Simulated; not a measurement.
Geometry (Å), basis def2-TZVPD:
```xyz
3

O     -1.66114     0.13058     0.03707
C     -0.58345    -0.40829    -0.06363
S      1.04936     0.08782     0.00533
```

Output of a run of the program:

```
Functional definition: PBE
integrals: 0.03 GiB planned
651 factors; their error is unknown
mean field: 0.38 GiB planned
mean field evaluation 1: about -13913.0683 eV, gradient 9.7e0 eV
mean field evaluation 2: about -13907.7616 eV, gradient 3.5e1 eV
mean field evaluation 4: about -13913.5764 eV, gradient 4.0e0 eV
mean field evaluation 8: about -13913.6601 eV, gradient 1.2e-1 eV
mean field evaluation 16: about -13913.6602 eV, gradient 4.6e-5 eV
mean field -13913.66015540 eV, -511.3175796934 hartree, gradient 4.6e-5 eV, S^2 0.753225; 1 other end points of the search recorded, 0 dependent functions left out
the calculation of the forces begins
reference -13913.66019325 eV, -511.3175810843 hartree; 16, 15 occupied and 107, 108 virtual orbitals, 651 factors
Total energy: -13913.66019325 eV, -511.3175810843 hartree
Atom 0 at    -1.661145     0.130576     0.037068 Å, force    -0.608847     0.162256     0.032893 eV/Å
Atom 1 at    -0.583445    -0.408291    -0.063629 Å, force     0.640531    -0.058788    -0.015717 eV/Å
Atom 2 at     1.049364     0.087821     0.005327 Å, force    -0.031684    -0.103468    -0.017176 eV/Å
Dipole moment:    -0.089126    -0.027417    -0.003821 e Å
```

### Question
Write an input that produces this run.

### Answer
One answer among several that fit: 
Input:
```yaml
crystal:
  periodic: [false, false, false]
  atoms:
    - {symbol: O, position_ang: [-1.66114469, 0.13057589, 0.03706797]}
    - {symbol: C, position_ang: [-0.58344504, -0.40829064, -0.06362926]}
    - {symbol: S, position_ang: [1.04936424, 0.08782104, 0.00532698]}
basis:
  gaussian:
    orbitals: def2-TZVPD
hamiltonian:
  xc: {name: PBE}
total_charge: -1
magnetization: {spin_polarized: true, initial_magnetization: 1}
output: {forces: true}
```
